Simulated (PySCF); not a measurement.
Nuclear quadrupole coupling in `FC(F)OC=S`

C2H2F2OS.
Atom-mapped SMILES: `[F:1][CH:2]([F:3])[O:4][CH:5]=[S:6]` (hydrogens: H7 on C2; H8 on C5)

Geometry (PBE0-D3(BJ)/def2-SVP, Å), atoms numbered from 1 in this order:
```xyz
8
C2H2F2OS angstrom
F     -1.999   -0.848   -0.241
C     -1.022    0.004    0.040
F     -1.319    1.190   -0.483
O      0.115   -0.502   -0.585
C      1.327   -0.142   -0.156
S      1.706    0.876    1.041
H     -0.871    0.099    1.127
H      2.075   -0.669   -0.765
```

Field gradients from the PBE0/pcSseg-1 density (PySCF, non-relativistic), principal values in atomic units, ordered |Vxx| ≤ |Vyy| ≤ |Vzz|:

```csv
atom,Vxx,Vyy,Vzz
O4,-0.5763,-1.0816,1.6579
S6,1.2407,1.4106,-2.6514
```

**Question.** Find the asymmetry η = (Vxx − Vyy)/Vzz and the couplings χ = eQV/h (234.96 MHz × Q in barn × V in au), with Q(17O) = −0.0256 b, Q(33S) = −0.0678 b.

**Answer.** 
```csv
atom,environment,nucleus,η,χzz (MHz),χxx (MHz),χyy (MHz)
O4,oxygen bonded to 2 C,17O,0.30,-9.97,3.47,6.51
S6,thiocarbonyl sulfur,33S,0.06,42.24,-19.77,-22.47
```

The tensor is traceless: Vxx + Vyy + Vzz = 0.

**Question.** What is Vzz at O4 in SI units (1 au = 9.71736 × 10²¹ V/m²)?

**Answer.** 1.6579 au = 16.111 × 10²¹ V/m².

**Question.** And the gradient at the other heavy atoms, for which no coupling is worked out here?

**Answer.** 
```json
{"atom": "F1", "environment": "fluorine of a CF2 group", "Vzz (au)": "2.958", "η": "0.07"}
{"atom": "C2", "environment": "CHF2 carbon", "Vzz (au)": "-0.459", "η": "0.20"}
{"atom": "F3", "environment": "fluorine of a CF2 group", "Vzz (au)": "2.917", "η": "0.07"}
{"atom": "C5", "environment": "thiocarbonyl carbon", "Vzz (au)": "-0.460", "η": "0.67"}
```

**Question.** What couplings would deuterons (Q(2H) = 0.00286 b) have in place of the hydrogens, at this geometry?

**Answer.** 
```csv
atom,bonded to,bond length (Å),Vzz (au),η,χzz (kHz)
H7,C2,1.102,0.2544,0.03,171
H8,C5,1.100,0.2796,0.05,188
```

The structure is a single PBE0-D3(BJ)/def2-SVP conformer in the gas phase; no vibrational or solvent corrections. The small basis limits the accuracy of the gradients.

The PBE0/pcSseg-1 NMR shielding run behind this (8 atoms in its input) took 7.6 s of wall time on one thread (processor not recorded).
